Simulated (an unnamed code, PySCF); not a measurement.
System: CHF, charge 0, multiplicity 1. SMILES: [CH]F
Geometry: optimised at B3LYP-D3(BJ)/def2-TZVP (unnamed code).
Unstable Hartree-Fock reference: [CH]F.

Quantity: enthalpy of formation at 298 K (from the atomisation energy, B3LYP-D3(BJ)/def2-TZVP harmonic zero-point and thermal terms from PySCF, and the atoms' enthalpies of formation in the G2/97 table; no spin-orbit terms, and no core term in the frozen-core levels), in kcal/mol. Correlated levels leave the core frozen unless marked. UHF or UKS for open shells. Spin-orbit coupling is left out. No relativistic terms. The coupled-cluster limit lacks core correlation, which all-electron functionals hold. Basis-set limits of correlation are two-point, X^-3; Hartree-Fock from the larger set (for Q and 5 zeta extrapolated as (X+1)exp(-9√X)).

```
level           program  enthalpy of formation at 298 K (kcal/mol)
--------------  -------  -----------------------------------------
HF/aug-cc-pVQZ  unnamed                                      112.8
```

**Question.** Predict the CCSD(T)/CBS(cc-pVQZ,cc-pV5Z) result (unnamed code).

**Answer.** 35.5 kcal/mol, so HF/aug-cc-pVQZ differs from it by 77.3 kcal/mol.
